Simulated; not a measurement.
**NbAu2: from a trial structure to a relaxed crystal**

These are results of DFT PBE, scalar-relativistic, plane waves, PAW, not measurements. Cutoff 420 eV, Γ-centred k mesh, Gaussian smearing, no spin polarisation in the final step.

NbAu2 was placed on the Cu2Sb structure type (P4/nmm, No. 129), with Nb in place of Sb, Au in place of Cu, at a guessed volume.

```
CELL_PARAMETERS angstrom
3.99919 0.00000 0.00000
0.00000 3.99919 0.00000
0.00000 0.00000 6.10197
ATOMIC_POSITIONS crystal
Nb 0.00000 0.50000 0.70000
Nb 0.50000 0.00000 0.30000
Au 0.00000 0.00000 0.00000
Au 0.50000 0.50000 0.00000
Au 0.00000 0.50000 0.27000
Au 0.50000 0.00000 0.73000
```

Cell and atoms relax at zero pressure; the relaxation can't lower the symmetry of the start. After a coarse first stage the cell is made exact in the group found at 0.06 Å.

The zero of energy is the elements' standard structures at the same level; no fitted shifts are applied.

Problem. Which crystal results?

Solution. It keeps P4/nmm (No. 129). The result has the Cu2Sb structure. Conventional cell: a = 4.024 Å, c = 6.921 Å. Nb is coordinated by 1 Au at 2.61 Å and 8 Au at 2.85–2.97 Å; Au on Wyckoff site a (2 atoms of the primitive cell) has 8 Au at 2.85–2.93 Å and 4 Nb at 2.97 Å; Au on Wyckoff site c (2 atoms of the primitive cell) is coordinated by 1 Nb at 2.61 Å, 4 Nb at 2.85 Å and 4 Au at 2.93 Å.

Space group P4/nmm:1 (No. 129). a = 4.024 Å, b = 4.024 Å, c = 6.921 Å, α = 90.00°, β = 90.00°, γ = 90.00°
| atom | site | symmetry | x | y | z |
| --- | --- | --- | --- | --- | --- |
| Nb | 2c | 4mm | 0.0000 | 0.5000 | 0.6846 |
| Au | 2a | -4m2 | 0.0000 | 0.0000 | 0.0000 |
| Au | 2c | 4mm | 0.0000 | 0.5000 | 0.3073 |

Problem. What are its volume, energy, density and gap?

Solution. The volume per atom is 18.68 Å³. The density is 14.43 g/cm³ and the energy over the elements is 0.12 eV/atom. The gap on the 10×10×6 mesh is 0 eV (a metal).

The final run used a 10×10×6 mesh on its 6-atom cell and 0.10 eV smearing. For metals, differences of a few meV/atom aren't resolved. Spin–orbit coupling is left out. Symmetry constrained the relaxation, so the result can be a saddle point.

Cost: 3 runs of about 3.9 core-minutes in all, on Arm Neoverse V2 (shared hosts).